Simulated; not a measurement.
System: C$_{3}$H$_{3}$F$_{3}$O, charge 0, multiplicity 1. SMILES: C=COC(F)(F)F
Geometry from a B3LYP-D3(BJ)/def2-TZVP optimisation:
```
O
C 1 1.3523
F 2 1.3299 1 107.48
F 2 1.3441 3 108.28 1 121.98
F 2 1.3441 3 108.28 1 -121.98
C 1 1.3872 2 121.26 3 180.00
C 6 1.3207 1 128.40 2 0.00
H 7 1.0787 6 124.11 1 0.00
H 6 1.0794 7 123.62 8 -180.00
H 7 1.0799 8 117.94 6 -180.00
```
Charge 0, spin multiplicity 1.


Property: enthalpy of formation at 298 K (from the atomisation energy, B3LYP-D3(BJ)/def2-TZVP harmonic zero-point and thermal terms from the program, and the atoms' enthalpies of formation in the G2/97 table; no spin-orbit terms, and no core term in the frozen-core levels), in kJ/mol. Cores are frozen in the correlated levels unless marked. UHF or UKS for open shells. Spin-orbit coupling is left out. Non-relativistic. The coupled-cluster limit lacks core correlation, which all-electron functionals hold. Basis-set limits of correlation are two-point, X^-3; Hartree-Fock from the larger set.

| level | program | enthalpy of formation at 298 K (kJ/mol) |
|---|---|---|
| HF/aug-cc-pVQZ | unnamed code | 515.6 |

**Question.** What does CCSD(T)/CBS(cc-pVTZ,cc-pVQZ) give?

**Answer.** -783.0 kJ/mol
